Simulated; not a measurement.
Input for the program: U-CCSD(T)/cc-pVDZ on FHO (SMILES OF), a point of a bond scan (R = 1.286 Å).

Input:
```yaml
crystal:
  periodic: [false, false, false]
  atoms:
    - {symbol: O, position_ang: [-0.59212445, 0.38933346, 0.00000000]}
    - {symbol: F, position_ang: [0.53305178, -0.23441136, 0.00000000]}
    - {symbol: H, position_ang: [-1.18564668, -0.38122069, 0.00000000]}
basis:
  gaussian:
    orbitals: cc-pVDZ
correlation: {method: ccsd_t, electrons: outside_noble_gas}
scf: {omitted_lower_state_checks: [cluster_reference]}
magnetization: {spin_polarized: true, initial_magnetization: 0}
```

It printed:

```
WARN dft: RAYON_NUM_THREADS=2 ignored (pool sized by the plan → 2); use --threads N
Functional definition: HF
these checks for a lower state are left out or cut short: cluster_reference
integrals: 0.01 GiB planned
308 factors; integrals over basis functions are off by at most 1.4e-3 eV
mean field: 0.06 GiB planned
mean field evaluation 1: about -4754.2297 eV, gradient 1.3e1 eV
mean field evaluation 2: about -4754.2962 eV, gradient 1.4e1 eV
mean field evaluation 4: about -4754.8889 eV, gradient 6.3e-1 eV
mean field evaluation 8: about -4754.8919 eV, gradient 1.3e-3 eV
mean field -4754.89186157 eV, -174.7390529314 hartree, gradient 1.0e-6 eV, S^2 0.000000; 0 other end points of the search recorded, 0 dependent functions left out
2 core orbitals not correlated
reference -4754.89186157 eV, -174.7390529314 hartree; 7, 7 occupied and 24, 24 virtual orbitals, 308 factors
second order -10.20892678 eV of doubles, -0.00000000 eV of singles
coupled cluster: 0.08 GiB planned
cycle   1  -10.27388208 eV  change   -6.5e-2 eV  update   5.1e-2
cycle   2  -10.48674060 eV  change   -2.1e-1 eV  update   1.5e-2
cycle   3  -10.52840957 eV  change   -4.2e-2 eV  update   6.3e-3
cycle   4  -10.52747137 eV  change    9.4e-4 eV  update   1.5e-3
cycle   5  -10.52732198 eV  change    1.5e-4 eV  update   5.6e-4
cycle   6  -10.52729725 eV  change    2.5e-5 eV  update   1.9e-4
cycle   7  -10.52729173 eV  change    5.5e-6 eV  update   5.8e-5
cycle   8  -10.52728823 eV  change    3.5e-6 eV  update   1.8e-5
cycle   9  -10.52728635 eV  change    1.9e-6 eV  update   7.7e-6
perturbative correction -0.18694236 eV, -0.0068700050 hartree
Total energy: -4765.60609029 eV, -175.1327935743 hartree
Checks for a lower state left out: cluster_reference
```

Self-consistency was reached.

Cost: around 1.2 core-seconds (rough).
